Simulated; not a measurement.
Job for the program: R-r2SCAN/def2-TZVPPD on NH3 (SMILES N) with ghost functions. Files ending in .json are basis or fitting sets from the Basis Set Exchange.

Input:
```yaml
crystal:
  periodic: [false, false, false]
  atoms:
    - {symbol: N, position_ang: [0.05793109, -0.19654714, 3.09406499]}
    - {symbol: H, position_ang: [0.00767695, 0.78687253, 3.34807106]}
    - {symbol: H, position_ang: [0.96514014, -0.55219767, 3.38493113]}
    - {symbol: H, position_ang: [-0.66638814, -0.70056836, 3.59764570]}
basis:
  gaussian:
    orbitals: def2-TZVPPD.json
    ghost_atoms:
      - {symbol: B, position_ang: [-0.12648168, -0.37308079, 1.43733706]}
      - {symbol: F, position_ang: [0.93690420, 0.37918232, 0.92206819]}
      - {symbol: H, position_ang: [-1.22100995, 0.09350058, 1.20949699]}
      - {symbol: H, position_ang: [-0.02571032, -1.56617162, 1.25309006]}
hamiltonian:
  xc: {name: r2SCAN}
scf: {lower_state_search: off}
```

The head of its log:

```
WARN dft: RAYON_NUM_THREADS=1 ignored (pool sized by the plan → 1); use --threads N
Functional definition: r2SCAN
these checks for a lower state are left out or cut short: stability, starts, cluster_reference, orbital_swaps, neighbouring_geometries, increment
integrals: 0.07 GiB planned
793 factors; their error is unknown
mean field: 0.75 GiB planned
mean field evaluation 1: about -1531.9968 eV, gradient 6.1e1 eV
mean field evaluation 2: about -1517.9560 eV, gradient 9.3e1 eV
```

Task: Predict the final total energy.

Result: -56.5498 hartree.
